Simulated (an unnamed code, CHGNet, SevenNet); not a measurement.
BiOCl (P4/nmm, No. 129): lattice parameter a by level of theory

No measured value is used here.

```tsv
level (code)	value (Å)
CHGNet-r²SCAN (CHGNet)	3.952
SevenNet-0 (SevenNet)	3.904
SevenNet-l3i5 (SevenNet)	___
LDA (unnamed code)	___
PBE (unnamed code)	___
PBEsol (unnamed code)	3.879
PBE-D3(BJ) (unnamed code)	3.906
PBE-D4 (unnamed code)	3.906
r²SCAN (unnamed code)	3.894
r²SCAN-D4 (unnamed code)	3.889
r²SCAN+rVV10 (unnamed code)	3.887
```

Question: What belongs in the gaps?

Answer: 
- SevenNet-l3i5 (SevenNet), value (Å): 3.898
- LDA (unnamed code), value (Å): 3.851
- PBE (unnamed code), value (Å): 3.909

Density-functional levels without +SOC have no spin–orbit coupling. The unnamed code's density-functional and Hartree–Fock values are scalar-relativistic unless marked +SOC, with PAW data made under PBE.

Machine-learned potentials (CHGNet-r²SCAN, SevenNet-0, SevenNet-l3i5) are trained on DFT data, which may include these solids.
